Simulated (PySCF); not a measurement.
# One shape, several levels: CClF (SMILES F[C]Cl)

Aim: a comparison of 6 runs (U-r2SCAN/STO-6G, U-wB97X-V/STO-6G, UB2PLYP/STO-6G, UPBE0/STO-6G, UCCSD(T)/STO-6G, FCI/STO-6G) of CClF. The job is set up through a Python script.

Program for the calculation: PySCF 2.14.0.

18 further runs of the same task are left out: 6 that didn't finish, 12 set aside as unsound or not needed.

## (1) The molecule

CClF: 3 atoms, total charge 0, spin state triplet. SMILES: `F[C]Cl`. The F1–C2 distance was set to 1.998 Å, away from the relaxed value. At this shape a bond of the SMILES string is far longer than usual.

Bond lengths: C2–Cl3 1.644 Å. A long bond or contact: F1–C2 1.998 Å.

## (2) The energy at U-r2SCAN/STO-6G (run 1)

job.py

```python
from pyscf import gto, dft

mol = gto.M(
    atom='F -1.389626 1.155292 -0.629883; C -0.216580 -0.392190 -0.160770; Cl 1.215200 -0.247300 0.634290',
    charge=0,
    spin=2,
    basis='sto-6g',
    verbose=4,
    max_memory=1860,
)

ks = dft.UKS(mol)
ks.xc = 'r2scan'
ks.grids.level = 5
ks.conv_tol = 1e-10
ks.kernel()
if not ks.converged:
    ks = ks.newton().run(ks.mo_coeff, ks.mo_occ)

e_final = ks.e_tot
print(f'total energy: {e_final:.8f} hartree')
```

Command:

```sh
OMP_NUM_THREADS=1 python job.py
```

The program printed:

```text
PySCF version 2.14.0

[INPUT] num. atoms = 3
[INPUT] num. electrons = 32
[INPUT] charge = 0
[INPUT] spin (= nelec alpha-beta = 2S) = 2
[INPUT] symmetry False subgroup None
[INPUT] Mole.unit = angstrom
[INPUT] Symbol           X                Y                Z      unit          X                Y                Z       unit  Magmom
[INPUT]  1 F     -1.389626000000   1.155292000000  -0.629883000000 AA   -2.626012555575   2.183185473901  -1.190306360519 Bohr   0.0
[INPUT]  2 C     -0.216580000000  -0.392190000000  -0.160770000000 AA   -0.409276884058  -0.741131688793  -0.303811269046 Bohr   0.0
[INPUT]  3 Cl     1.215200000000  -0.247300000000   0.634290000000 AA    2.296395186571  -0.467329270605   1.198634383550 Bohr   0.0

[... 44 lines left out ...]
WARN: HOMO -0.111939269545532 >= LUMO -0.284949739133183
[... 11 lines left out ...]
WARN: HOMO -0.036125254045094 >= LUMO -0.0930147492125029
[... 11 lines left out ...]
WARN: HOMO -0.058593057569367 >= LUMO -0.0969832397656968
[... 11 lines left out ...]
WARN: HOMO -0.0491168664204242 >= LUMO -0.0994250585837628
[... 56 lines left out ...]
converged SCF energy = -595.637314895829  <S^2> = 2.0454944  2S+1 = 3.0301778
total energy: -595.63731490 hartree
```

Run time: 9.9 s. Hardware: 1 thread of Arm Neoverse V1, shared host; peak memory 0.21 GiB.

## (3) The energy at U-wB97X-V/STO-6G (run 2)

start.xyz

```xyz
3
CClF
F     -1.389626     1.155292    -0.629883
C     -0.216580    -0.392190    -0.160770
Cl     1.215200    -0.247300     0.634290
```

run.py

```python
from pyscf import gto, dft

mol = gto.Mole()
mol.atom = 'start.xyz'
mol.spin = 2
mol.max_memory = 1860
mol.verbose = 4
mol.charge = 0
mol.basis = 'sto-6g'
mol.build()

ks = dft.UKS(mol, xc='wb97x-v')
ks.nlcgrids.level = 1
ks.grids.level = 5
ks.conv_tol = 1e-10
ks.kernel()
if not ks.converged:
    ks = ks.newton().run(ks.mo_coeff, ks.mo_occ)

e_final = ks.e_tot
print(f'total energy: {e_final:.8f} hartree')
```

Command:

```sh
OMP_NUM_THREADS=1 python run.py
```

The program printed:

```text
PySCF version 2.14.0

[INPUT] num. atoms = 3
[INPUT] num. electrons = 32
[INPUT] charge = 0
[INPUT] spin (= nelec alpha-beta = 2S) = 2
[INPUT] symmetry False subgroup None
[INPUT] Mole.unit = angstrom
[INPUT] Symbol           X                Y                Z      unit          X                Y                Z       unit  Magmom
[INPUT]  1 F     -1.389626000000   1.155292000000  -0.629883000000 AA   -2.626012555575   2.183185473901  -1.190306360519 Bohr   0.0
[INPUT]  2 C     -0.216580000000  -0.392190000000  -0.160770000000 AA   -0.409276884058  -0.741131688793  -0.303811269046 Bohr   0.0
[INPUT]  3 Cl     1.215200000000  -0.247300000000   0.634290000000 AA    2.296395186571  -0.467329270605   1.198634383550 Bohr   0.0

[... 52 lines left out ...]
WARN: HOMO -0.0481012123114594 >= LUMO -0.299928047419668
[... 74 lines left out ...]
converged SCF energy = -595.58457197625  <S^2> = 2.056188  2S+1 = 3.0372277
total energy: -595.58457198 hartree
```

Run time: 28 s. Hardware: 1 thread of Arm Neoverse V1, shared host; peak memory 0.2 GiB.

Runs 3 to 5 aren't shown in full; the table further down has their settings and results.

## (4) A single-point energy at FCI/STO-6G (run 6)

mol.xyz

```xyz
3

F     -1.389626     1.155292    -0.629883
C     -0.216580    -0.392190    -0.160770
Cl     1.215200    -0.247300     0.634290
```

run.py

```python
from pyscf import gto, scf, mcscf

system = gto.Mole()
system.atom = 'mol.xyz'
system.verbose = 3
system.max_memory = 1860
system.charge = 0
system.spin = 2
system.basis = 'sto-6g'
system.build()

calc0 = scf.ROHF(system)
calc0.conv_tol = 1e-10
calc0.kernel()
if not calc0.converged:
    calc0 = calc0.newton().run(calc0.mo_coeff, calc0.mo_occ)

cas = mcscf.CASCI(calc0, calc0.mo_coeff.shape[-1] - 7, (system.nelec[0] - 7, system.nelec[1] - 7))  # full CI above the frozen core
cas.fix_spin_(ss=2.0)
cas.kernel()
energy = cas.e_tot
print('E(%s) = %.9f' % ('FCI', energy))
```

Command:

```sh
OMP_NUM_THREADS=1 python run.py
```

The program printed:

```text
converged SCF energy = -594.4995341192
CASCI E = -594.574985026862  E(CI) = -67.8466562933859  S^2 = 2.0000000
E(FCI) = -594.574985027
```

Run time: 2.6 s. Hardware: 1 thread of Arm Neoverse V1, shared host; peak memory 0.12 GiB.

## (5) All runs side by side

```csv
run,level,nlc grid,frozen core orbitals,energy (Eh),dipole moment (D) of the reference,HOMO energy (eV),LUMO energy (eV),wall time
1,U-r2SCAN/STO-6G,–,–,-595.637315,0.19,-3.02,-2.45,9.9 s
2,U-wB97X-V/STO-6G,1,–,-595.584572,0.06,-6.77,1.12,28 s
3,UB2PLYP/STO-6G,–,7,-595.337033,0.03,-6.08,1.29,6.6 s
4,UPBE0/STO-6G,–,–,-595.408516,0.12,-4.30,-1.23,5.7 s
5,UCCSD(T)/STO-6G,–,7,-594.573053,0.39,-8.91,5.58,1.4 s
6,FCI/STO-6G,–,7,-594.574985,0.53,–,–,2.6 s
```

## (6) What came out

```
                                          quantity          value
                               run 6: total energy  -594.57499 Eh
       run 6: dipole moment (Hartree–Fock density)         0.53 D
run 6: correlation energy (7 core orbitals frozen)      -75.5 mEh
```

What this shows: Against full CI in this basis: UCCSD(T) +1.9 mEh. Over runs 1, 2, 3, 4 the dipole moment (its size) runs from 0.03 D (UB2PLYP/STO-6G) to 0.19 D (U-r2SCAN/STO-6G). The two dipoles point in opposite directions. A double hybrid's value is that of its SCF part. Totals of different functionals can't be ranked against each other. In runs 1, 2, 3, 4, 5, 6 the basis is minimal, so the values are rough. Spin contamination of the reference: run 5 ⟨S²⟩ = 2.21, run 3 ⟨S²⟩ = 2.10. All runs together took 54 s, the longest 28 s.
